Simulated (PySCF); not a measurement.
Method: B3LYP-D3(BJ)/def2-TZVP (PySCF). Gas-phase values, no solvent. One relaxed conformer stands for a flexible species; it need not be the lowest. B3LYP has the VWN-RPA correlation part, as in Gaussian. 

Reference species (SMILES): `C(O)C=C` (C–C–C–O torsion -128°, C–C–O–H torsion -169°) (neutral, multiplicity 1).

```
Quantity    Result
--------  --------
HOMO      -7.32 eV
```

Changed species: `CCC=O` (C–C–C–O torsion 124°).

Question: Predict the effect on the HOMO.

Answer: the HOMO rises by 0.15 eV, to -7.17 eV.
